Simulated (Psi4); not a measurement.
# N2H3 (hydrazinyl radical): U-revB3LYP/Sadlej-LPol-ds (density fitting), part 2 of 2

Psi4 1.11. Earlier steps stand in the parts before.

### 3 The distorted shape at the same level

job.json reads:

```json
{
 "schema_name": "qcschema_input",
 "schema_version": 1,
 "molecule": {
  "schema_name": "qcschema_molecule",
  "schema_version": 2,
  "symbols": ["N", "N", "H", "H", "H"],
  "geometry": [-0.50574551, -1.48743367, 0.772675, -0.41371585, 0.51085722, -0.7639369, 1.42060161, -1.8692226, 1.57053248, -2.14621676, 1.12658669, -1.27949199, 0.94465708, 1.85800518, -0.58987423],
  "molecular_charge": 0,
  "molecular_multiplicity": 2,
  "fix_symmetry": "c1"
 },
 "driver": "energy",
 "model": {
  "method": "revb3lyp",
  "basis": "Sadlej-LPol-ds"
 },
 "keywords": {
  "reference": "uks",
  "scf_type": "df",
  "scf_properties": ["MBIS_CHARGES", "MAYER_INDICES"]
 }
}
```

On the command line:

```console
$ psi4 --qcschema job.json -n 1 --memory 1600MB
```

stdout:

```text
Psi4 1.11 release

   => Loading Basis Set <=

    Name: SADLEJ-LPOL-DS
    Role: ORBITAL
    Keyword: BASIS

         ---------------------------------------------------------
                                   SCF
                              UKS Reference
                        1 Threads,   1525 MiB Core
         ---------------------------------------------------------

  ==> Geometry <==

    Molecular point group: c1
    Full point group: C1

    Geometry (in Bohr), charge = 0, multiplicity = 2:

       Center              X                  Y                   Z               Mass
    ------------   -----------------  -----------------  -----------------  -----------------
         N           -0.097924587229    -1.082950019420     0.778437617937    14.003074004430
         N           -0.005894927229     0.915340870580    -0.758174282063    14.003074004430
         H            1.828422532771    -1.464738949420     1.576295097937     1.007825032230
         H           -1.738395837229     1.531070340580    -1.273729372063     1.007825032230
         H            1.352478002771     2.262488830580    -0.584111612063     1.007825032230

  Running in c1 symmetry.

  Rotational constants: A =      6.50453  B =      1.03064  C =      0.90073 [cm^-1]
  Rotational constants: A = 195001.01654  B =  30897.78439  C =  27003.18834 [MHz]
  Nuclear repulsion =   36.285625917868664

  Charge       = 0
  Multiplicity = 2
  Electrons    = 17
  Nalpha       = 9
  Nbeta        = 8

  ==> Algorithm <==

  SCF Algorithm Type is DF.
  DIIS enabled.
  MOM disabled.
  Fractional occupation disabled.
  Guess Type is SAD.
  Energy threshold   = 1.00e-06
  Density threshold  = 1.00e-06
  Integral threshold = 1.00e-12

  ==> Primary Basis <==

  Basis Set: SADLEJ-LPOL-DS
    Blend: SADLEJ-LPOL-DS
    Number of shells: 49
    Number of basis functions: 111
    Number of Cartesian functions: 117
    Spherical Harmonics?: true
    Max angular momentum: 2

  ==> DFT Potential <==

   => LibXC <=

    Version 7.1.2

   => Composite Functional: REVB3LYP <=

    revB3LYP Hyb-GGA Exchange-Correlation Functional

    Deriv               =              1
    GGA                 =           TRUE
    Meta                =          FALSE

    Exchange Hybrid     =           TRUE
    MP2 Hybrid          =          FALSE

   => Exchange Functionals <=

    0.1300   Slater exchange
    0.6700         Becke 88

   => Exact (HF) Exchange <=

    0.2000               HF

   => Correlation Functionals <=

    0.1600   Vosko, Wilk & Nusair (VWN5_RPA)
    0.8400   Lee, Yang & Parr

   => LibXC Density Thresholds  <==

    XC_HYB_GGA_XC_REVB3LYP:  1.00E-15

   => Molecular Quadrature <=

    Radial Scheme          =       TREUTLER
    Pruning Scheme         =           NONE
    Nuclear Scheme         =       TREUTLER

    Blocking Scheme        =         OCTREE
    BS radius alpha        =              1
    Pruning alpha          =              1
    Radial Points          =             75
    Spherical Points       =            302
    Total Points           =         110266
    Total Blocks           =            886
    Max Points             =            255
    Max Functions          =            111
    Weights Tolerance      =       1.00E-15

   => Loading Basis Set <=

    Name: (SADLEJ-LPOL-DS AUX)
    Role: JKFIT
    Keyword: DF_BASIS_SCF

  ==> Integral Setup <==

  DFHelper Memory: AOs need 0.022 GiB; user supplied 0.762 GiB.
  SCF_SUBTYPE=INCORE selected. In-core MEM_DF algorithm will be used.
  Using in-core AOs.

  ==> MemDFJK: Density-Fitted J/K Matrices <==

    J tasked:                   Yes
    K tasked:                   Yes
    wK tasked:                   No
    Memory [MiB]:               780
    Algorithm:                 Core
    Schwarz Cutoff:           1E-12
    Mask sparsity (%):       0.0000
    Fitting Condition:        1E-10

   => Auxiliary Basis Set <=

  Basis Set: (SADLEJ-LPOL-DS AUX)
    Blend: DEF2-UNIVERSAL-JKFIT
    Number of shells: 68
    Number of basis functions: 208
    Number of Cartesian functions: 246
    Spherical Harmonics?: true
    Max angular momentum: 4

  Cached 100.0% of DFT collocation blocks in 0.355 [GiB].

  Minimum eigenvalue in the overlap matrix is 1.5295430556E-05.
  Reciprocal condition number of the overlap matrix is 1.1855933694E-06.
    Using symmetric orthogonalization.

  ==> Pre-Iterations <==

  SCF Guess: Superposition of Atomic Densities via on-the-fly atomic UHF (no occupation information).

   -------------------------
    Irrep   Nso     Nmo
   -------------------------
     A        111     111
   -------------------------
    Total     111     111
   -------------------------

  ==> Iterations <==

                           Total Energy        Delta E     RMS |[F,P]|

   @DF-UKS iter SAD:  -110.69862375718161   -1.10699e+02   0.00000e+00
   @DF-UKS iter   1:  -110.95281280970605   -2.54189e-01   6.47060e-03 DIIS/ADIIS
   @DF-UKS iter   2:  -110.24282721657727    7.09986e-01   1.12212e-02 DIIS/ADIIS
   @DF-UKS iter   3:  -111.16882486498932   -9.25998e-01   1.46405e-03 DIIS/ADIIS
   @DF-UKS iter   4:  -111.17487533621599   -6.05047e-03   1.23755e-03 DIIS/ADIIS
   @DF-UKS iter   5:  -111.18214364113051   -7.26830e-03   1.17791e-04 DIIS/ADIIS
   @DF-UKS iter   6:  -111.18224462499489   -1.00984e-04   3.41712e-05 DIIS
   @DF-UKS iter   7:  -111.18225684014546   -1.22152e-05   1.22263e-05 DIIS
   @DF-UKS iter   8:  -111.18225883797366   -1.99783e-06   4.01901e-06 DIIS
   @DF-UKS iter   9:  -111.18225904645575   -2.08482e-07   1.03595e-06 DIIS
   @DF-UKS iter  10:  -111.18225906425178   -1.77960e-08   2.41681e-07 DIIS
  Energy and wave function converged.

  ==> Post-Iterations <==

   Electrons on quadrature grid:
      Nalpha   =    9.0000002450 ; deviation = 2.450e-07
      Nbeta    =    7.9999993559 ; deviation = -6.441e-07
      Ntotal   =   16.9999996009 ; deviation = -3.991e-07

   @Spin Contamination Metric:   4.798899603E-03
   @S^2 Expected:                7.500000000E-01
   @S^2 Observed:                7.547988996E-01
   @S   Expected:                5.000000000E-01
   @S   Observed:                5.000000000E-01

    Orbital Energies [Eh]
    ---------------------

    Alpha Occupied:

       1A    -14.359628     2A    -14.326718     3A     -0.990194
       4A     -0.730656     5A     -0.558228     6A     -0.476134
       7A     -0.398193     8A     -0.294784     9A     -0.189402

    Alpha Virtual:

      10A     -0.020640    11A      0.001428    12A      0.019055
      13A      0.039112    14A      0.060805    15A      0.062559
      16A      0.075539    17A      0.079317    18A      0.084775
      19A      0.091052    20A      0.102720    21A      0.108781
      22A      0.134038    23A      0.150722    24A      0.171460
      25A      0.174097    26A      0.182425    27A      0.186303
      28A      0.207322    29A      0.223578    30A      0.231026
      31A      0.238661    32A      0.258289    33A      0.265887
      34A      0.273571    35A      0.284322    36A      0.296911
      37A      0.312458    38A      0.316865    39A      0.336794
      40A      0.344159    41A      0.372061    42A      0.383880
      43A      0.397418    44A      0.416020    45A      0.430987
      46A      0.446867    47A      0.451564    48A      0.466093
      49A      0.479906    50A      0.507411    51A      0.536700
      52A      0.564777    53A      0.576106    54A      0.641077
      55A      0.651931    56A      0.674536    57A      0.709119
      58A      0.727098    59A      0.756649    60A      0.789197
      61A      0.806017    62A      0.831213    63A      0.879558
      64A      0.924294    65A      0.927290    66A      0.963071
      67A      0.993475    68A      1.027103    69A      1.039287
      70A      1.075964    71A      1.099956    72A      1.125093
      73A      1.154991    74A      1.197794    75A      1.248900
      76A      1.393077    77A      1.402262    78A      1.489258
      79A      1.745563    80A      1.941781    81A      1.988127
      82A      2.057588    83A      2.090698    84A      2.145155
      85A      2.184214    86A      2.255259    87A      2.278789
      88A      2.422459    89A      2.462151    90A      2.595762
      91A      2.683174    92A      2.726452    93A      2.778639
      94A      2.916763    95A      2.975651    96A      3.043589
      97A      3.075593    98A      3.223280    99A      3.273528
     100A      3.352251   101A      3.368820   102A      3.464535
     103A      3.571563   104A      3.794797   105A      3.920875
     106A      4.261871   107A      4.371454   108A      4.888492
     109A      5.354979   110A     30.786872   111A     30.999409

    Beta Occupied:

       1A    -14.352847     2A    -14.310947     3A     -0.969714
       4A     -0.702168     5A     -0.551777     6A     -0.464101
       7A     -0.338009     8A     -0.276392

    Beta Virtual:

       9A     -0.044956    10A     -0.019041    11A      0.002967
      12A      0.019572    13A      0.040999    14A      0.061340
      15A      0.062967    16A      0.077355    17A      0.080118
      18A      0.090805    19A      0.092102    20A      0.103879
      21A      0.110046    22A      0.134322    23A      0.150517
      24A      0.172492    25A      0.175728    26A      0.185212
      27A      0.188824    28A      0.207848    29A      0.224096
      30A      0.233079    31A      0.239864    32A      0.260502
      33A      0.268879    34A      0.276067    35A      0.288226
      36A      0.300803    37A      0.314441    38A      0.328947
      39A      0.340388    40A      0.348065    41A      0.374442
      42A      0.386787    43A      0.401039    44A      0.419599
      45A      0.435730    46A      0.450927    47A      0.455843
      48A      0.468440    49A      0.481718    50A      0.510018
      51A      0.539448    52A      0.569303    53A      0.579089
      54A      0.642678    55A      0.653876    56A      0.677050
      57A      0.710586    58A      0.730361    59A      0.758442
      60A      0.794022    61A      0.809771    62A      0.835595
      63A      0.886554    64A      0.929769    65A      0.940286
      66A      0.971937    67A      1.003997    68A      1.037642
      69A      1.057727    70A      1.097562    71A      1.111923
      72A      1.133610    73A      1.165586    74A      1.202196
      75A      1.255501    76A      1.406263    77A      1.415131
      78A      1.492643    79A      1.755482    80A      1.944451
      81A      1.992495    82A      2.061177    83A      2.094493
      84A      2.149145    85A      2.186227    86A      2.259264
      87A      2.284063    88A      2.429063    89A      2.464613
      90A      2.600803    91A      2.693508    92A      2.735146
      93A      2.806274    94A      2.951921    95A      2.994738
      96A      3.071488    97A      3.108828    98A      3.257548
      99A      3.315687   100A      3.371780   101A      3.392033
     102A      3.491879   103A      3.581390   104A      3.838472
     105A      3.929339   106A      4.277343   107A      4.397367
     108A      4.895480   109A      5.370222   110A     30.798038
     111A     31.014563

    Final Occupation by Irrep:
              A
    DOCC [     8 ]
    SOCC [     1 ]
    NA   [     9 ]
    NB   [     8 ]

  @DF-UKS Final Energy:  -111.18225906425178

   => Energetics <=

    Nuclear Repulsion Energy =             36.2856259178686642
    One-Electron Energy =                -222.1107825094108819
    Two-Electron Energy =                  86.5723220017808757
    DFT Exchange-Correlation Energy =     -11.9294244744904319
    Empirical Dispersion Energy =           0.0000000000000000
    VV10 Nonlocal Energy =                  0.0000000000000000
    Total Energy =                       -111.1822590642517810

  UHF NO Occupations:
  HONO-2 :    7  A 1.9993302
  HONO-1 :    8  A 1.9986403
  HONO-0 :    9  A 1.0000000
  LUNO+0 :   10  A 0.0013597
  LUNO+1 :   11  A 0.0006698
  LUNO+2 :   12  A 0.0002172
  LUNO+3 :   13  A 0.0000956

Computation Completed

Properties will be evaluated at   0.000000,   0.000000,   0.000000 [a0]

Properties computed using the SCF density matrix

 Multipole Moments:

 ------------------------------------------------------------------------------------
     Multipole            Electronic (a.u.)      Nuclear  (a.u.)        Total (a.u.)
 ------------------------------------------------------------------------------------

 L = 1.  Multiply by 2.5417464519 to convert [e a0] to [Debye]
 Dipole X            :         -0.2925214            0.7157681            0.4232467
 Dipole Y            :         -0.2786305            1.1555562            0.8769257
 Dipole Z            :         -0.0294642           -0.1397025           -0.1691667
 Magnitude           :                                                    0.9883085

 ------------------------------------------------------------------------------------
  ==> Computing MBIS Charges <==

  Electron Count from Grid (Expected Number): 17.00000 (17.00000)
  Difference: -0.00000

  MBIS Charges: (a.u.)
   Center  Symbol  Z      Pop.       Charge
      1       N    7    7.420769   -0.420769
      2       N    7    7.522103   -0.522103
      3       H    1    0.741777    0.258223
      4       H    1    0.641165    0.358835
      5       H    1    0.674185    0.325815

  MBIS Dipoles: [e a0]
   Center  Symbol  Z        X           Y           Z
      1       N    7    0.075315    0.170695   -0.124495
      2       N    7   -0.004883   -0.175481    0.114729
      3       H    1    0.022723   -0.016216    0.015397
      4       H    1   -0.036109   -0.003605   -0.007557
      5       H    1    0.032919    0.015442    0.004793

  MBIS Quadrupoles: [e a0^2]
   Center  Symbol  Z      XX        XY        XZ        YY        YZ        ZZ
      1       N    7   -5.0311   -0.1347    0.0425   -4.9304   -0.0161   -4.8417
      2       N    7   -4.8231    0.0423    0.0479   -4.9070   -0.0366   -4.9781
      3       H    1   -0.4743    0.0036   -0.0053   -0.4415   -0.0171   -0.4519
      4       H    1   -0.3038    0.0101   -0.0005   -0.3000   -0.0105   -0.3105
      5       H    1   -0.3433   -0.0047    0.0098   -0.3530   -0.0135   -0.3510

  MBIS Octupoles: [e a0^3]
   Center  Symbol  Z      XXX       XXY       XXZ       XYY       XYZ       XZZ       YYY       YYZ       YZZ       ZZZ
      1       N    7    0.1172    0.4159   -0.3749    0.2034   -0.0172    0.0869    0.4257    0.1924   -0.0176   -0.4781
      2       N    7   -0.0086   -0.3841    0.2151   -0.0093   -0.0047   -0.0956   -0.5832   -0.2511   -0.0322    0.6276
      3       H    1   -0.0572    0.0026   -0.0045   -0.0173   -0.0055   -0.0183   -0.0014    0.0015   -0.0082   -0.0273
      4       H    1   -0.0178   -0.0117    0.0004   -0.0024   -0.0002   -0.0060   -0.0364   -0.0054   -0.0093    0.0092
      5       H    1    0.0238   -0.0105    0.0036    0.0059    0.0033    0.0019   -0.0398   -0.0050   -0.0080    0.0121

  MBIS Radial Moments:
   Center  Symbol  Z      [a0^2]      [a0^3]      [a0^4]
      1       N    7   14.803173   34.411924   99.083600
      2       N    7   14.708308   33.717194   95.829070
      3       H    1    1.367630    2.731289    6.701119
      4       H    1    0.914341    1.581877    3.331909
      5       H    1    1.047332    1.910487    4.265396

  MBIS Valence Widths: [a0]
   Center  Symbol  Z     Width
      1       N    7    0.462707
      2       N    7    0.456906
      3       H    1    0.391353
      4       H    1    0.346062
      5       H    1    0.359822

  MBIS Valence Charges: (a.u.)
   Center  Symbol  Z     Charge
      1       N    7   -5.750940
      2       N    7   -5.867968
      3       H    1   -0.741777
      4       H    1   -0.641165
      5       H    1   -0.674185

  Mayer Bond Indices:

  Total Bond Index:
  Irrep: 1 Size: 5 x 5

                 1                   2                   3                   4                   5

    1     0.00000000000000     1.32216272011785     0.51056150428728     0.01482882926506    -0.02578723423428
    2     1.32216272011785     0.00000000000000    -0.17906862281683     1.08214917838963     0.99996575816758
    3     0.51056150428728    -0.17906862281683     0.00000000000000     0.25841593807006     0.31595098782207
    4     0.01482882926506     1.08214917838963     0.25841593807006     0.00000000000000     0.02954217731735
    5    -0.02578723423428     0.99996575816758     0.31595098782207     0.02954217731735     0.00000000000000

  Alpha Contribution:
  Irrep: 1 Size: 5 x 5

                 1                   2                   3                   4                   5

    1     0.00000000000000     0.50686129337459     0.21369643599413     0.02559787702967     0.00522857390396
    2     0.50686129337459     0.00000000000000    -0.09880209711997     0.52613980006050     0.50232997805645
    3     0.21369643599413    -0.09880209711997     0.00000000000000     0.13448203678617     0.17028582204251
    4     0.02559787702967     0.52613980006050     0.13448203678617     0.00000000000000     0.02072381906934
    5     0.00522857390396     0.50232997805645     0.17028582204251     0.02072381906934     0.00000000000000

  Beta Contribution:
  Irrep: 1 Size: 5 x 5

                 1                   2                   3                   4                   5

    1     0.00000000000000     0.81530142674327     0.29686506829316    -0.01076904776461    -0.03101580813824
    2     0.81530142674327     0.00000000000000    -0.08026652569687     0.55600937832914     0.49763578011113
    3     0.29686506829316    -0.08026652569687     0.00000000000000     0.12393390128388     0.14566516577956
    4    -0.01076904776461     0.55600937832914     0.12393390128388     0.00000000000000     0.00881835824801
    5    -0.03101580813824     0.49763578011113     0.14566516577956     0.00881835824801     0.00000000000000

  Atomic Valences:

 #  #
 Irrep: 1
      1:    1.821765819435920
      2:    3.225209033858237
      3:    0.905859807362577
      4:    1.384936123042101
      5:    1.319671689072731

	total time  =         13 seconds =       0.22 minutes

    Psi4 run time: 0:00:13.37
```

The result, in JSON:

```text
{
 "driver": "energy",
 "model": {
  "method": "revb3lyp",
  "basis": "Sadlej-LPol-ds"
 },
 "success": true,
 "return_result": -111.18225906425178,
 "properties": {
  "calcinfo_nbasis": 111,
  "calcinfo_nmo": 111,
  "calcinfo_nalpha": 9,
  "calcinfo_nbeta": 8,
  "calcinfo_natom": 5,
  "nuclear_repulsion_energy": 36.285625917868664,
  "return_energy": -111.18225906425178,
  "scf_one_electron_energy": -222.11078250941088,
  "scf_two_electron_energy": 86.57232200178088,
  "scf_xc_energy": -11.929424474490432,
  "scf_dipole_moment": [0.4232466684690892, 0.8769256849494298, -0.169166730337242],
  "scf_total_energy": -111.18225906425178,
  "scf_iterations": 10
 }
}
```

It took 15 s on 1 thread of AMD EPYC 7B13 (Zen 3), shared host; peak memory 0.61 GiB.

Atomic charges (e):

```csv
atom,MBIS
N1,-0.421
N2,-0.522
H3,+0.258
H4,+0.359
H5,+0.326
```

### 4 What came out

The summary covers parts 1 to 2.

At U-revB3LYP/Sadlej-LPol-ds (density fitting):

```
                                                         quantity          value
                                        first shape: total energy  -111.18843 Eh
                                       first shape: dipole moment         2.53 D
                  first shape: HOMO energy (highest over α and β)       -5.17 eV
                   first shape: LUMO energy (lowest over α and β)       -1.25 eV
                                                first shape: ⟨S²⟩          0.755
                                    distorted shape: total energy  -111.18226 Eh
                                   distorted shape: dipole moment         2.51 D
              distorted shape: HOMO energy (highest over α and β)       -5.15 eV
               distorted shape: LUMO energy (lowest over α and β)       -1.22 eV
                                            distorted shape: ⟨S²⟩          0.755
energy change with the N1–H3 bond stretched from 1.020 to 1.122 Å       0.168 eV
```

**Reading.** With the N1–H3 bond stretched from 1.020 to 1.122 Å the energy rises by 0.17 eV (3.9 kcal/mol). The first shape isn't relaxed at this level, so the change isn't measured from a minimum.
